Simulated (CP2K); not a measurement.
# GFN2-xTB run of C2H2O2S (SMILES O=COC=S)

Aim: the vertical ionisation energy of C2H2O2S at GFN2-xTB, from 2 runs. 

The calculation is run with CP2K 2026.2.

3 further runs of the same task are left out: 1 that didn't finish, 2 set aside as unsound or not needed.

## (1) Starting point

The species is C2H2O2S (7 atoms), meant as a singlet with charge 0. As SMILES, `O=COC=S`. The shape is that of a GFN2-xTB optimisation. This is one conformer, not always the lowest.

Bond lengths: O1–C2 1.189 Å, C2–O3 1.349 Å, O3–C4 1.353 Å, C4–S5 1.605 Å, C2–H6 1.099 Å, C4–H7 1.090 Å. Angles: O1–C2–O3 125.9°, C2–O3–C4 119.4°, O3–C4–S5 121.3°, O1–C2–H6 126.0°, O3–C2–H6 108.1°, O3–C4–H7 115.0°, S5–C4–H7 123.7°.

## (2) Energy and gradient at GFN2-xTB

The input, molecule.xyz:

```xyz
7

O     -0.486370    -1.493550     0.827260
C      0.472450    -0.791190     0.798920
O      0.610210     0.330720     0.062580
C     -0.410070     0.735910    -0.728430
S     -0.294980     2.062770    -1.623320
H      1.401410    -0.942180     1.366980
H     -1.292650     0.097520    -0.703990
```

The input, run.inp:

```
&GLOBAL
  PROJECT_NAME run
  RUN_TYPE ENERGY_FORCE
  PRINT_LEVEL MEDIUM
&END

&FORCE_EVAL
  METHOD QUICKSTEP
  &DFT
    &QS
      METHOD XTB
      EPS_DEFAULT 1.0E-10
      &XTB
        GFN_TYPE TBLITE
        &TBLITE
          METHOD GFN2
        &END
        CHECK_ATOMIC_CHARGES F
      &END
    &END
    &POISSON
      PERIODIC NONE
      POISSON_SOLVER ANALYTIC
    &END
    &SCF
      SCF_GUESS ATOMIC
      EPS_SCF 1.0E-07
      MAX_SCF 150
      ADDED_MOS 4
      &DIAGONALIZATION
        ALGORITHM STANDARD
      &END
      &MIXING
        METHOD DIRECT_P_MIXING
        ALPHA 0.4
      &END
      &SMEAR ON
        METHOD FERMI_DIRAC
        ELECTRONIC_TEMPERATURE [K] 300
      &END
    &END
    &PRINT
      &MOMENTS
        PERIODIC F
        REFERENCE COM
        MAX_MOMENT 1
      &END
      &MO ON
        ENERGIES T
        OCCUPATION_NUMBERS T
        NDIGITS 6
        &EACH
          QS_SCF 0
        &END
        ADD_LAST NUMERIC
      &END
      &HIRSHFELD OFF
      &END
    &END
  &END
  &SUBSYS
    &CELL
      ABC 14.7 15.6 15
      PERIODIC NONE
    &END
    &TOPOLOGY
      COORD_FILE_NAME molecule.xyz
      COORD_FILE_FORMAT XYZ
      &CENTER_COORDINATES
      &END
    &END
  &END
  &PRINT
    &FORCES ON
    &END
  &END
&END
```

Run with:

```bash
OMP_NUM_THREADS=1 cp2k.psmp -i run.inp -o run.out
```

Output:

```text
CP2K| version string:                                       CP2K version 2026.2
[...]
 GLOBAL| Method name                                                        CP2K
[...]
 GLOBAL| Run type                                                   ENERGY_FORCE
[...]
                             - Atoms:                                          7
[...]
                             - Spherical basis functions:                     27
[...]
 Number of electrons:                                                         28
[...]
  *** SCF run converged in    17 steps ***
[...]
  Fermi energy:                                                -0.36600364480809
[...]
 TB_DIPOLE| Moment [Debye]          0.71725894      -0.23269824       0.52713988
 TB_DIPOLE| Derivative [a.u.]       0.00000000       0.00000000       0.00000000
[...]
 ENERGY| Total FORCE_EVAL ( QS ) energy [hartree]            -16.639131479716358
 FORCES| Atomic forces [hartree/bohr]
 FORCES|   Atom     x               y               z               |f|
 FORCES|      1  8.56652836E-06 -7.03757685E-05  1.08077406E-04   1.29255019E-04
 FORCES|      2  8.22946580E-05  2.64942862E-04 -2.41904201E-04   3.68082564E-04
 FORCES|      3 -1.15968455E-04  8.48753983E-06  4.25899698E-05   1.23833058E-04
 FORCES|      4  1.07720930E-04 -3.00563580E-04  1.89666606E-04   3.71370012E-04
 FORCES|      5 -3.12263860E-05  9.41535421E-05 -7.27033289E-05   1.22986791E-04
 FORCES|      6 -5.26519253E-05 -1.14098670E-04  4.78365991E-05   1.34458440E-04
 FORCES|      7  1.26465005E-06  1.17454075E-04 -7.35630506E-05   1.38595027E-04
 FORCES| Sum     1.68278342E-16 -7.45253468E-17 -1.62901376E-17
 FORCES| Total atomic force                                       1.84761999E-16
[...]
```

Run time: 0.42 s. Hardware: 1 thread of Arm Neoverse N1, shared host; peak memory 0.14 GiB.

## (3) The doublet cation, same level

molecule.xyz is that of step 2.

The input, qs.inp:

```
&GLOBAL
   PROJECT qs
   RUN_TYPE ENERGY_FORCE
   PRINT_LEVEL MEDIUM
&END GLOBAL
&FORCE_EVAL
   METHOD QS
   &DFT
      CHARGE 1
      MULTIPLICITY 2
      SPIN_POLARIZED T
      &QS
         METHOD XTB
         EPS_DEFAULT 1.0E-10
         &XTB
            GFN_TYPE TBLITE
            &TBLITE
               METHOD GFN2
            &END TBLITE
            CHECK_ATOMIC_CHARGES F
         &END XTB
      &END QS
      &POISSON
         PERIODIC NONE
         POISSON_SOLVER ANALYTIC
      &END POISSON
      &SCF
         SCF_GUESS ATOMIC
         EPS_SCF 1.0E-07
         MAX_SCF 150
         ADDED_MOS 4
         &DIAGONALIZATION
            ALGORITHM STANDARD
         &END DIAGONALIZATION
         &MIXING
            METHOD DIRECT_P_MIXING
            ALPHA 0.4
         &END MIXING
         &SMEAR ON
            METHOD FERMI_DIRAC
            ELECTRONIC_TEMPERATURE [K] 300
         &END SMEAR
      &END SCF
      &PRINT
         &MOMENTS
            PERIODIC F
            REFERENCE COM
            MAX_MOMENT 1
         &END MOMENTS
         &MO ON
            ENERGIES T
            OCCUPATION_NUMBERS T
            NDIGITS 6
            &EACH
               QS_SCF 0
            &END EACH
            ADD_LAST NUMERIC
         &END MO
         &HIRSHFELD OFF
         &END HIRSHFELD
      &END PRINT
   &END DFT
   &SUBSYS
      &CELL
         ABC [angstrom] 14.7 15.6 15
         PERIODIC NONE
      &END CELL
      &TOPOLOGY
         COORD_FILE_NAME molecule.xyz
         COORD_FILE_FORMAT XYZ
         &CENTER_COORDINATES
         &END CENTER_COORDINATES
      &END TOPOLOGY
   &END SUBSYS
   &PRINT
      &FORCES ON
      &END FORCES
   &END PRINT
&END FORCE_EVAL
```

Run with:

```bash
OMP_NUM_THREADS=1 cp2k.psmp -i qs.inp -o qs.out
```

Output:

```text
CP2K| version string:                                       CP2K version 2026.2
[...]
 GLOBAL| Method name                                                        CP2K
[...]
 GLOBAL| Run type                                                   ENERGY_FORCE
[...]
                             - Atoms:                                          7
[...]
                             - Spherical basis functions:                     27
[...]
 Number of electrons:                                                         14
[...]
  *** SCF run converged in    23 steps ***
[...]
  Fermi energy:                                                -0.63804694554095
[...]
 TB_DIPOLE| Moment [Debye]          0.15354895       2.69036207      -1.84202638
 TB_DIPOLE| Derivative [a.u.]       0.00000000       0.00000000       0.00000000
[...]
 ENERGY| Total FORCE_EVAL ( QS ) energy [hartree]            -16.124460094799414
 FORCES| Atomic forces [hartree/bohr]
 FORCES|   Atom     x               y               z               |f|
 FORCES|      1  9.94624837E-03  1.17425793E-02 -3.42353779E-03   1.57650447E-02
 FORCES|      2 -1.19292595E-02 -2.03954915E-02  8.61689373E-03   2.51502318E-02
 FORCES|      3 -1.17393538E-02  1.34699883E-02 -1.53114965E-02   2.35307233E-02
 FORCES|      4  1.56995659E-02 -7.18584926E-03  1.27859711E-02   2.14847354E-02
 FORCES|      5  2.22941675E-04  6.62197828E-03 -4.63161594E-03   8.08406862E-03
 FORCES|      6  2.51256919E-03  1.94291291E-04  1.09122335E-03   2.74618306E-03
 FORCES|      7 -4.71271178E-03 -4.44749638E-03  8.72562119E-04   6.53844332E-03
 FORCES| Sum     1.12757026E-17 -6.07153217E-18 -2.46655994E-16
 FORCES| Total atomic force                                       2.46988227E-16
[...]
```

It took 0.48 s on 1 thread of Arm Neoverse N1, shared host; peak memory 0.14 GiB.

## (4) Results

Level: GFN2-xTB.

```
                                                  quantity         value
                             singlet C2H2O2S: total energy  -16.63913 Eh
singlet C2H2O2S: dipole moment (from atomic charges alone)        0.92 D
                              singlet C2H2O2S: HOMO energy     -10.68 eV
                              singlet C2H2O2S: LUMO energy      -9.24 eV
                            singlet C2H2O2S: HOMO–LUMO gap       1.44 eV
                 singlet C2H2O2S: largest force on an atom    0.019 eV/Å
                              doublet cation: total energy  -16.12446 Eh
        doublet cation: HOMO energy (highest over α and β)     -17.64 eV
         doublet cation: LUMO energy (lowest over α and β)     -17.09 eV
                  doublet cation: largest force on an atom    1.293 eV/Å
        vertical ionisation energy (to the doublet cation)     14.005 eV
```

What this shows: Removing an electron at fixed nuclei costs 14.00 eV (323 kcal/mol). xTB total energies overstate such differences by several eV unless an empirical shift is taken off; none is applied here. The dipole (singlet C2H2O2S) comes from point charges on the atoms alone, without atomic dipoles, so it is partial.
